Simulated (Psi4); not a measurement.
**UMP2/def2-TZVP run of BCl2 (SMILES Cl[B]Cl)**

What is the energy change on altering one bond length of BCl2 at UMP2/def2-TZVP? 

The results are computed with Psi4 1.11.

2 further runs of the same task are left out: 2 set aside as unsound or not needed.

## (1) Starting point

BCl2 has 3 atoms, charge 0, and is taken as a doublet. As SMILES, `Cl[B]Cl`. Geometry: relaxed at PBE0-D4/def2-TZVP.

Bond lengths: Cl1–B2 1.720 Å, B2–Cl3 1.720 Å. Angles: Cl1–B2–Cl3 125.4°.

## (2) A single-point energy at UMP2/def2-TZVP

The input, job.inp:

```
memory 1.6 GB

molecule {
  0 2
  Cl
  B 1 1.71951
  Cl 2 1.719563 1 125.40165
  symmetry c1
  no_reorient
  no_com
}

set basis def2-TZVP
set reference uhf
set puream true
set e_convergence 1e-09
set d_convergence 1e-08
set scf_type pk
set num_frozen_docc 11
set mp2_type conv
set maxiter 100

e_tot = energy("mp2")
```

The run is started by

```sh
$ psi4 -i job.inp -o job.out -n 1
```

job.out:

```text
[...]
  Running in c1 symmetry.
[...]
  Nuclear repulsion =  102.359068775095409
[...]
  Multiplicity = 2
[...]
  Nalpha       = 20
  Nbeta        = 19
[...]
    Number of basis functions: 105
[...]
   @UHF iter   1:  -943.70815131683548   -3.06050e-01   2.22250e-03 DIIS/ADIIS
[...]
   @UHF iter  13:  -943.73492773108455   -4.88853e-12   3.34216e-09 DIIS
[...]
   @S^2 Observed:                7.558114560E-01
[...]
    Orbital Energies [Eh]
    ---------------------
    Alpha Occupied:
       1A   -104.858700     2A   -104.858692     3A    -10.588641
       4A    -10.588629     5A     -8.056636     6A     -8.056627
       7A     -8.053985     8A     -8.053975     9A     -8.053662
      10A     -8.053653    11A     -7.737760    12A     -1.164116
      13A     -1.123997    14A     -0.699892    15A     -0.598267
      16A     -0.561859    17A     -0.533025    18A     -0.480985
      19A     -0.478417    20A     -0.362894
    Alpha Virtual:
      21A      0.061163    22A      0.147069    23A      0.182677
      24A      0.185889    25A      0.214592    26A      0.236602
[...]
  @UHF Final Energy:  -943.73492773108455
   => Energetics <=
    Nuclear Repulsion Energy =            102.3590687750954089
    One-Electron Energy =               -1506.7782151967619484
    Two-Electron Energy =                 460.6842186905819290
    Total Energy =                       -943.7349277310845537
  UHF NO Occupations:
  HONO-2 :   18  A 1.9993052
  HONO-1 :   19  A 1.9984838
[...]
 Multipole Moments:
 ------------------------------------------------------------------------------------
     Multipole            Electronic (a.u.)      Nuclear  (a.u.)        Total (a.u.)
 ------------------------------------------------------------------------------------
 L = 1.  Multiply by 2.5417464519 to convert [e a0] to [Debye]
 Dipole X            :         -0.4095672            0.4029300           -0.0066372
 Dipole Y            :         -0.2112423            0.2079451           -0.0032972
 Dipole Z            :         -0.0000000            0.0000000           -0.0000000
 Magnitude           :                                                    0.0074111
[...]
	SCS-MP2 Total Energy (a.u.)        :  -944.16416640678312
	SOS-MP2 Total Energy (a.u.)        :  -944.12605797580648
	SCSN-MP2 Total Energy (a.u.)       :  -943.93614024664089
[...]
	SOS-PI-MP2 Total Energy (a.u.)     :  -944.19124634992681
[...]
	MP2 Total Energy (a.u.)            :  -944.17519489461586
[...]
```

It took 10 s on 1 thread of Intel Xeon Platinum 8259CL at 2.50GHz (Skylake/Cascade Lake), shared host; peak memory 0.69 GiB.

## (3) The distorted shape, same level

The input, bcl2.xyz:

```xyz
3
BCl2
Cl     0.098814    -2.306260    -0.205288
B     -0.736586    -0.830960    -0.492188
Cl     0.081500     1.511100     0.213700
```

The input, bcl2_ase.py:

```python
import numpy as np
from ase.calculators.psi4 import Psi4
from ase.io import read

a = read('bcl2.xyz')
calc = Psi4(atoms=a, method='mp2', basis='def2-TZVP', memory='1600MB', num_threads=1, charge=0, multiplicity=2, label='calc', reference='uhf')
calc.psi4.set_options({'puream': True, 'e_convergence': 1e-09, 'd_convergence': 1e-08, 'scf_type': 'pk', 'num_frozen_docc': 11, 'mp2_type': 'conv', 'maxiter': 100})
a.calc = calc

print(f'energy: {a.get_potential_energy():.6f} eV')
```

The run is started by

```sh
$ python bcl2_ase.py
```

calc.dat:

```text
[...]
  Running in c1 symmetry.
[...]
  Nuclear repulsion =   83.420253872908333
[...]
  Multiplicity = 2
[...]
  Nalpha       = 20
  Nbeta        = 19
[...]
    Number of basis functions: 105
[...]
   @UHF iter   1:  -943.54687940789245   -6.79149e-01   3.34707e-03 DIIS/ADIIS
[...]
   @UHF iter  20:  -943.64664644751190   -8.41283e-12   5.89116e-09 DIIS
[...]
   @S^2 Observed:                9.492696902E-01
[...]
    Orbital Energies [Eh]
    ---------------------
    Alpha Occupied:
       1A   -104.899992     2A   -104.834174     3A    -10.629478
       4A    -10.558373     5A     -8.097355     6A     -8.094540
       7A     -8.094036     8A     -8.038786     9A     -8.021382
      10A     -8.021358    11A     -7.783689    12A     -1.180068
      13A     -1.075290    14A     -0.699466    15A     -0.549769
      16A     -0.541969    17A     -0.534830    18A     -0.454276
      19A     -0.454067    20A     -0.428248
    Alpha Virtual:
      21A      0.032320    22A      0.076081    23A      0.137714
      24A      0.173311    25A      0.221355    26A      0.223076
[...]
  @UHF Final Energy:  -943.64664644751190
   => Energetics <=
    Nuclear Repulsion Energy =             83.4202538729083329
    One-Electron Energy =               -1468.9097944358236418
    Two-Electron Energy =                 441.8428941154034533
    Total Energy =                       -943.6466464475120119
  UHF NO Occupations:
  HONO-2 :   18  A 1.9979814
  HONO-1 :   19  A 1.8987424
[...]
 Multipole Moments:
 ------------------------------------------------------------------------------------
     Multipole            Electronic (a.u.)      Nuclear  (a.u.)        Total (a.u.)
 ------------------------------------------------------------------------------------
 L = 1.  Multiply by 2.5417464519 to convert [e a0] to [Debye]
 Dipole X            :         -0.6157162            0.4753299           -0.1403862
 Dipole Y            :         -1.4510844            0.2491687           -1.2019157
 Dipole Z            :         -0.4963041            0.2853982           -0.2109059
 Magnitude           :                                                    1.2283285
[...]
	SCS-MP2 Total Energy (a.u.)        :  -944.06353852086056
	SOS-MP2 Total Energy (a.u.)        :  -944.02835688201742
	SCSN-MP2 Total Energy (a.u.)       :  -943.83240550060316
[...]
	SOS-PI-MP2 Total Energy (a.u.)     :  -944.09197528776838
[...]
	MP2 Total Energy (a.u.)            :  -944.07028339279566
[...]
```

Standard output:

```text
energy: -25689.460916 eV
```

Run time: 12 s. Hardware: 1 thread of Intel Xeon Platinum 8259CL at 2.50GHz (Skylake/Cascade Lake), shared host; peak memory 0.7 GiB.

## (4) What came out

Level: UMP2/def2-TZVP, 11 core orbitals frozen.

| quantity | value |
| --- | --- |
| first shape: total energy | -944.17519 Eh |
| first shape: HOMO energy (Hartree–Fock orbitals) (highest over α and β) | -9.87 eV |
| first shape: LUMO energy (Hartree–Fock orbitals) (lowest over α and β) | 1.66 eV |
| first shape: correlation energy (11 core orbitals frozen) | -440.3 mEh |
| first shape: ⟨S²⟩ of the reference determinant | 0.756 |
| distorted shape: total energy | -944.07028 Eh |
| distorted shape: HOMO energy (Hartree–Fock orbitals) (highest over α and β) | -11.46 eV |
| distorted shape: LUMO energy (Hartree–Fock orbitals) (lowest over α and β) | -0.27 eV |
| distorted shape: correlation energy (11 core orbitals frozen) | -423.6 mEh |
| distorted shape: ⟨S²⟩ of the reference determinant | 0.949 |
| energy change with the B2–Cl3 bond stretched from 1.720 to 2.579 Å | 2.855 eV |

In words: With the B2–Cl3 bond stretched from 1.720 to 2.579 Å the energy rises by 2.85 eV (275 kJ/mol). The first shape isn't relaxed at this level, so the change isn't measured from a minimum. ⟨S²⟩ (distorted shape) is 0.95 where a pure doublet has 0.75: the reference is spin-contaminated.
